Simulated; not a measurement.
Ideal-gas functions of H5N2Si, SMILES `[NH][SiH2]N` radical at 800 K and 1 bar, from a frequency run at PBE0-D4/def2-TZVP.

Molar mass 61.14 g/mol, point group Cs (symmetry number 1), electronic degeneracy 2, moments of inertia 21.526, 75.738, 88.36 u Å². Harmonic wavenumbers (cm⁻¹, unscaled): 139, 271, 275, 411, 462, 709, 745, 750, 868, 892, 910, 958, 1586, 2194, 2196, 3472, 3606, 3698.

Use S(trans) = R[1.5 ln M + 2.5 ln T − 1.1517]; rotational temperatures θ = 24.2544 K / I; S(rot) = R[ln(√π/σ · √(T³/θAθBθC)) + 1.5]; for each mode x = 1.438777 ν̃/T, S = R[x/(eˣ − 1) − ln(1 − e⁻ˣ)] and H = RT x/(eˣ − 1); 1 cm⁻¹ = 0.0119627 kJ/mol; R = 8.31446 J/(mol·K).

Question: By hand: the entropy, in J/(mol·K).

Answer: Translation 180.7. Rotation: θ = 1.1267, 0.3202, 0.2745 K, giving 110.2. Vibration, mode by mode: 19.86, 14.37, 14.25, 11.01, 10.09, 6.84, 6.48, 6.43, 5.41, 5.22, 5.09, 4.75, 1.95, 0.81, 0.81, 0.12, 0.10, 0.08, in all 113.7. Electronic 5.8. Sum 410.4 J/(mol·K).

Question: By hand: H − E and G − E in kJ/mol, counted from the electronic energy.

Answer: Zero-point energy ½ × 24142 × 0.0119627 = 144.4; thermal vibration 47.5; translation, rotation and pV give 4 RT = 26.6. H − E = 218.5 kJ/mol, and G − E = 218.5 − 800 × 410.4/1000 = -109.8 kJ/mol.

Vibration gives 28 % of the entropy, 19.9 J/(mol·K) of it from the mode under 150 cm⁻¹: soft modes count most, and the harmonic formula is weakest for them. The sum counts one conformer and one mirror image; others add a mixing term.

Wall times of runs on this molecule (8 atoms): PBE0-D4/def2-TZVP relaxation, 21 s; PBE0-D4/def2-TZVP vibrational analysis, 2 min. They ran on 2 threads (processor not recorded). The program was a development build.
